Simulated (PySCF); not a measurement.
Consider 2-hexyne, `CC#CCCC` (C6H10). Non-hydrogen atoms are numbered in `[CH3:1][C:2]#[C:3][CH2:4][CH2:5][CH3:6]`.

Computed at B3LYP-D3(BJ)/def2-TZVP // GFN2-xTB with PySCF (density fitting, grid level 2). Thermal corrections: GFN2-xTB frequencies, unscaled, ideal gas at 298.15 K and 1 bar, quasi-RRHO entropy.

Question: Rank these bonds by dissociation enthalpy, weakest first.
A. C4–H
B. C5–H
C. C4–C5

Answer: C (289 kJ/mol), A (351 kJ/mol), B (407 kJ/mol).

Not ranked, since the method can't order them against a listed neighbour: C5–C6 (357 kJ/mol), C1–H (361 kJ/mol), C6–H (417 kJ/mol).

Question: For C6–H, what are ΔE (electronic) and ΔG(298 K) of the homolysis?

Answer: ΔE = 450 and ΔG = 378 kJ/mol, beside ΔH = 417 kJ/mol. The radicals are `[CH2]CCC#CC` and H•.

Note: the order of C4–H and C5–C6, of C5–C6 and C1–H, of C5–H and C6–H is undecided: the gaps lie inside the method's error (some 20 kJ/mol, one structure a species); radicals beside a multiple bond are drawn in one resonance form, and their spin spreads.

Run time: the PySCF run behind this (16 atoms in its input) took 7.8 min (wall time) on one thread of Intel Xeon at 2.5 GHz, with a peak memory of 0.72 GiB. The host was shared, so the time is rough.
